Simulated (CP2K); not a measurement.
**AlBH4S (SMILES B[S][AlH2]) at GFN0-xTB**

Aim: the energy change on altering one bond length of AlBH4S at GFN0-xTB, from 2 runs. 

The calculation is run with CP2K 2026.2.

3 further runs of the same task are left out: 2 that didn't finish, 1 set aside as unsound or not needed.

### Step 1. Starting point

The species is AlBH4S (7 atoms), meant as a singlet with charge 0. SMILES: `B[S][AlH2]`. Geometry: a GFN2-xTB relaxation, a rough one for these elements and not checked as a minimum.

Bond lengths: B1–S2 1.767 Å, S2–Al3 2.213 Å, B1–H4 1.179 Å, B1–H5 1.166 Å, Al3–H6 1.539 Å, Al3–H7 1.539 Å. Angles: B1–S2–Al3 98.6°, S2–B1–H4 120.5°, S2–B1–H5 117.8°, S2–Al3–H6 121.3°, S2–Al3–H7 119.0°, H4–B1–H5 121.7°, H6–Al3–H7 119.6°.

### Step 2. The energy at GFN0-xTB

Contents of job.inp:

```
&global
    project job
    run_type ENERGY
    print_level MEDIUM
&end global

&force_eval
    method QUICKSTEP
    &dft
        charge 0
        multiplicity 1
        # Quickstep
        &qs
            method XTB
            eps_default 1.0E-10
            &xtb
                gfn_type 0
                check_atomic_charges F
            &end xtb
        &end qs
        &poisson
            periodic NONE
            poisson_solver ANALYTIC
        &end poisson
        # SCF settings
        &scf
            scf_guess ATOMIC
            eps_scf 1.0E-06
            max_scf 150
            added_mos 8
            &diagonalization
                algorithm STANDARD
            &end diagonalization
            &mixing
                method DIRECT_P_MIXING
                alpha 0.4
            &end mixing
        &end scf
        # extra output
        &print
            &moments
                periodic F
                reference COM
                max_moment 1
            &end moments
            &mo ON
                energies T
                occupation_numbers T
                ndigits 6
                &each
                    qs_scf 0
                &end each
                add_last NUMERIC
            &end mo
            &hirshfeld OFF
            &end hirshfeld
        &end print
    &end dft
    &subsys
        &cell
            abc [angstrom] 17.1 14.7 14.1
            periodic NONE
        &end cell
        &coord
            B     -1.409950     0.529410    -0.335440
            S     -0.115060     1.192230     0.667580
            Al     1.375690    -0.419000     0.387730
            H     -1.262610    -0.491730    -0.905250
            H     -2.402810     1.136790    -0.411820
            H      1.160580    -1.537680    -0.646510
            H      2.654170    -0.410020     1.243720
        &end coord
        &topology
            &center_coordinates
            &end center_coordinates
        &end topology
    &end subsys
&end force_eval
```

Run with:

```
$ OMP_NUM_THREADS=1 cp2k.psmp job.inp > job.out
```

What it wrote:

```text
CP2K| version string:                                       CP2K version 2026.2
[...]
 GLOBAL| Method name                                                        CP2K
[...]
 GLOBAL| Run type                                                         ENERGY
[...]
                             - Atoms:                                          7
[...]
                             - Spherical basis functions:                     30
[...]
 Number of electrons:                                                         16
[...]
 TB_DIPOLE| Moment [Debye]         -0.42050901      -1.58137535      -1.15436678
 TB_DIPOLE| Derivative [a.u.]       0.00000000       0.00000000       0.00000000
[...]
 ENERGY| Total FORCE_EVAL ( QS ) energy [hartree]             -8.246803541367088
[...]
```

It took 0.22 s on 1 thread of Arm Neoverse V2, shared host.

### Step 3. The distorted shape

Contents of calc.inp:

```
&GLOBAL
    PROJECT calc
    RUN_TYPE ENERGY
    PRINT_LEVEL MEDIUM
&END GLOBAL

&FORCE_EVAL
    METHOD QUICKSTEP
    &DFT
        &QS
            METHOD XTB
            EPS_DEFAULT 1.0E-10
            &XTB
                GFN_TYPE 0
                CHECK_ATOMIC_CHARGES F
            &END XTB
        &END QS
        &POISSON
            PERIODIC NONE
            POISSON_SOLVER ANALYTIC
        &END POISSON
        &SCF
            SCF_GUESS ATOMIC
            EPS_SCF 1.0E-06
            MAX_SCF 150
            ADDED_MOS 8
            &DIAGONALIZATION
                ALGORITHM STANDARD
            &END DIAGONALIZATION
            &MIXING
                METHOD DIRECT_P_MIXING
                ALPHA 0.4
            &END MIXING
        &END SCF
        &PRINT
            &MOMENTS
                PERIODIC F
                REFERENCE COM
                MAX_MOMENT 1
            &END MOMENTS
            &MO ON
                ENERGIES T
                OCCUPATION_NUMBERS T
                NDIGITS 6
                &EACH
                    QS_SCF 0
                &END EACH
                ADD_LAST NUMERIC
            &END MO
            &HIRSHFELD OFF
            &END HIRSHFELD
        &END PRINT
    &END DFT
    &SUBSYS
        &CELL
            ABC 17.1 15.8 14.9
            PERIODIC NONE
        &END CELL
        &COORD
            B     -1.194833     1.648125     0.698832
            S      0.100057     2.310945     1.701852
            Al     1.590807     0.699715     1.422002
            H     -1.047493     0.626985     0.129022
            H     -2.187693     2.255505     0.622452
            H      1.160580    -1.537680    -0.646510
            H      2.869287     0.708695     2.277992
        &END COORD
        &TOPOLOGY
            &CENTER_COORDINATES
            &END CENTER_COORDINATES
        &END TOPOLOGY
    &END SUBSYS
&END FORCE_EVAL
```

Run with:

```
$ OMP_NUM_THREADS=1 cp2k.psmp -i calc.inp > calc.out 2>&1
```

What it wrote:

```text
CP2K| version string:                                       CP2K version 2026.2
[...]
 GLOBAL| Method name                                                        CP2K
[...]
 GLOBAL| Run type                                                         ENERGY
[...]
 GENERATE| WARNING:: No connections detected for Hydrogen - Atom Nr:         6 !
 GENERATE|  Preliminary Number of Bonds generated:                             0
 GENERATE|  Achieved consistency in connectivity generation.
[...]
                             - Atoms:                                          7
[...]
                             - Spherical basis functions:                     30
[...]
 Number of electrons:                                                         16
[...]
 TB_DIPOLE| Moment [Debye]         -0.50714360       5.87477485       4.73195168
 TB_DIPOLE| Derivative [a.u.]       0.00000000       0.00000000       0.00000000
[...]
 ENERGY| Total FORCE_EVAL ( QS ) energy [hartree]             -8.147176749669677
[...]
```

Wall time 0.22 s (1 thread of Arm Neoverse V2, shared host).

### Step 4. Summary of results

At GFN0-xTB:

| quantity | value |
| --- | --- |
| first shape: total energy | -8.24680 Eh |
| first shape: dipole moment (from atomic charges alone) | 2.00 D |
| first shape: HOMO energy | -11.59 eV |
| first shape: LUMO energy | -6.75 eV |
| first shape: HOMO–LUMO gap | 4.84 eV |
| first shape: dispersion energy | -3.83 kJ/mol |
| distorted shape: total energy | -8.14718 Eh |
| distorted shape: dipole moment (from atomic charges alone) | 7.56 D |
| distorted shape: HOMO energy | -11.68 eV |
| distorted shape: LUMO energy | -8.95 eV |
| distorted shape: HOMO–LUMO gap | 2.73 eV |
| distorted shape: dispersion energy | -4.25 kJ/mol |
| energy change with the Al3–H6 bond stretched from 1.539 to 3.077 Å | 2.711 eV |

What this shows: One bond (distorted shape) is far stretched, which a spin-restricted single reference describes badly. With the Al3–H6 bond stretched from 1.539 to 3.077 Å the energy rises by 2.71 eV (262 kJ/mol). The first shape isn't relaxed at this level, so the change isn't measured from a minimum. A restricted reference can't describe the breaking bond well at this length. The dipole (first shape) comes from point charges on the atoms alone, without atomic dipoles, so it is partial. The dipole (distorted shape) comes from point charges on the atoms alone, without atomic dipoles, so it is partial.
